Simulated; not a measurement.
A run for the program: R-B2PLYP/def2-TZVPP on C2H6S (SMILES CCS).

Input:
```yaml
crystal:
  periodic: [false, false, false]
  atoms:
    - {symbol: C, position_ang: [-0.91774889, -0.30062729, -0.08284884]}
    - {symbol: C, position_ang: [0.32259879, 0.56823698, -0.21927677]}
    - {symbol: S, position_ang: [1.60610442, 0.24300312, 1.04338227]}
    - {symbol: H, position_ang: [-1.66080060, -0.02604316, -0.83631315]}
    - {symbol: H, position_ang: [-1.36683728, -0.18763959, 0.90413728]}
    - {symbol: H, position_ang: [-0.67357635, -1.35530801, -0.22192781]}
    - {symbol: H, position_ang: [0.76944291, 0.47100315, -1.20852852]}
    - {symbol: H, position_ang: [0.07614658, 1.62181190, -0.07978518]}
    - {symbol: H, position_ang: [1.84467043, -1.03443709, 0.70116071]}
basis:
  gaussian:
    orbitals: def2-TZVPP
hamiltonian:
  xc: {name: B2PLYP}
magnetization: {spin_polarized: false}
correlation: {electrons: outside_noble_gas}
scf: {lower_state_search: off}
```

It printed:

```
WARN dft: RAYON_NUM_THREADS=1 ignored (pool sized by the plan → 1); use --threads N
Functional definition: B2PLYP
these checks for a lower state are left out or cut short: stability, starts, cluster_reference, orbital_swaps, neighbouring_geometries, increment
integrals: 0.28 GiB planned
1071 factors; integrals over basis functions are off by at most 1.2e-3 eV
mean field: 0.76 GiB planned
mean field evaluation 1: about -12994.3177 eV, gradient 4.0e1 eV
mean field evaluation 2: about -12994.4016 eV, gradient 4.0e1 eV
mean field evaluation 4: about -12998.1289 eV, gradient 3.7e0 eV
mean field evaluation 8: about -12998.1615 eV, gradient 6.4e-2 eV
mean field evaluation 16: about -12998.1615 eV, gradient 9.2e-6 eV
mean field -12998.16150540 eV, -477.6736248532 hartree, gradient 9.2e-6 eV, S^2 0.000000; 0 other end points of the search recorded, 0 dependent functions left out
7 core orbitals not correlated
reference -12998.16165921 eV, -477.6736305057 hartree; 10, 10 occupied and 171, 171 virtual orbitals, 1071 factors
second order -17.76710184 eV of doubles, -0.00000000 eV of singles
Total energy: -13002.95877671 eV, -477.8499213221 hartree
Checks for a lower state left out: stability, starts, cluster_reference, orbital_swaps, neighbouring_geometries, increment
```

Self-consistency was reached.

Cost: roughly 1.7 core-seconds.
